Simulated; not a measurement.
The same path of CH$_{6}$Si (8 atoms, charge 0, multiplicity 1) was run twice with different band settings. Lost on the way: Si1–C2, Si1–H6. Made: C2–H6.

All numbers below come from an electronic-structure code, RKS PBE0-D4/def2-SVP.

Relaxed end points:

```xyz
8
Properties=species:S:1:pos:R:3
Si 0.381 0.011 0.051
C 0.871 -0.012 1.865
H -0.014 -0.125 2.509
H 1.555 -0.849 2.074
H 1.380 0.923 2.144
H 1.587 0.163 -0.821
H -0.547 1.150 -0.232
H -0.311 -1.260 -0.327
```

```xyz
8
Properties=species:S:1:pos:R:3
Si 0.156 0.010 -0.870
C 1.210 0.016 1.740
H 0.145 -0.178 1.906
H 1.812 -0.800 2.159
H 1.493 0.984 2.172
H 1.486 0.061 0.652
H -0.749 1.058 -0.216
H -0.651 -1.152 -0.281
```

Common settings: movable images 7; climbing image yes; spring 5.0 eV/Å²; start path through a guess of the saddle point; force threshold 0.05 eV/Å; iteration limit 60; end points relaxed.

| run | optimiser |
| --- | --- |
| 1 | quadratic models (default) |
| 2 | lbfgs |

What does each run give, and how far can it be trusted?

Run 1: converged after 6 iterations, highest image 3.070 eV above the first end. Neighbouring images differ by up to 1.3 eV, so the band resolves the path poorly. A vibrational analysis at the climbing image gives one clearly imaginary mode, 1228i cm⁻¹: a first-order saddle point.
Run 2: converged after 54 iterations, highest image 3.071 eV above the first end. Neighbouring images differ by up to 1.3 eV, so the band resolves the path poorly. Another band between the same ends (7 images) ends at a top of the same energy, where a vibrational analysis finds 1 clearly imaginary mode.
The orbitals stay closed-shell, which can raise the energy where a bond breaks towards radicals; this wasn't checked here.

Wall times: PBE0-D4/def2-SVP relaxation (2 runs, 8 atoms), 8.6 to 13 s each; PBE0-D4/def2-SVP vibrational analysis, 48 s; PBE0-D4/def2-SVP path search (2 runs, 8 atoms), 69 s to 8.2 min each. They ran on one thread of Arm Neoverse V1. Launch command: `dft run input.yaml --threads 1 --pin off --max-ram 2048MiB --backend cpu --events-out ev --progress --plain --runs-dir out`. This isn't a like-for-like benchmark. The hosts were shared, and the program was a development build.
